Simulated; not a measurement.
The same path of H₆OSi₂ (9 atoms, charge 0, multiplicity 1) was run twice with different band settings. Lost on the way: Si1–H2, Si1–H3. Made: H2–H3.

These are results of RKS PBE0-D4/cc-pVDZ, not measurements.

Relaxed end points:

```xyz
9
Properties=species:S:1:pos:R:3
Si 0.240 0.041 0.159
H 0.301 0.177 1.652
H 1.621 -0.138 -0.388
H -0.380 1.270 -0.429
O -0.681 -1.298 -0.263
Si -1.650 -2.461 0.463
H -1.389 -2.504 1.939
H -3.092 -2.134 0.223
H -1.326 -3.787 -0.148
```

```xyz
9
Properties=species:S:1:pos:R:3
Si -0.541 0.377 0.708
H 1.594 -0.218 0.747
H 1.609 -0.004 -0.002
H -0.146 1.146 -0.577
O -1.151 -1.003 -0.074
Si -1.790 -2.462 0.486
H -1.843 -2.471 1.985
H -3.168 -2.620 -0.072
H -0.918 -3.579 0.006
```

Common settings: movable images 9; climbing image yes; spring 5.0 eV/Å²; optimiser quadratic models (default); start path through a guess of the saddle point; iteration limit 59; end points relaxed.

| run | force threshold |
| --- | --- |
| 1 | 0.03 eV/Å |
| 2 | 0.2 eV/Å |

Q: What does each run give, and how far can it be trusted?

A: Run 1: converged after 38 iterations, highest image 2.755 eV above the first end. A structure lower than the first end lies on the path between it and the top, so the climb from that side starts below the end, which may itself be a saddle point or a shallow side well. Neighbouring images differ by up to 1.5 eV, so the band resolves the path poorly. A vibrational analysis at the climbing image gives one clearly imaginary mode, 1223i cm⁻¹: a first-order saddle point.
Run 2: converged after 8 iterations, highest image 2.764 eV above the first end. The threshold of 0.2 eV/Å is loose, so the images may lie well off the minimum-energy path. The order of the point at the top wasn't checked.
The orbitals stay closed-shell, which can raise the energy where a bond breaks towards radicals; this wasn't checked here.

Wall time of the runs: PBE0-D4/cc-pVDZ relaxation (2 runs, 9 atoms), 19 to 49 s each; PBE0-D4/cc-pVDZ vibrational analysis, 2 min; PBE0-D4/cc-pVDZ path search (2 runs, 9 atoms), 4.2 to 17 min each. They ran on one thread of Arm Neoverse V1. Launch command: `dft run input.yaml --threads 1 --pin off --max-ram 2048MiB --backend cpu --events-out ev --progress --plain --runs-dir out`. This isn't a like-for-like benchmark. The hosts were shared, so the times are rough. The program was a development build.
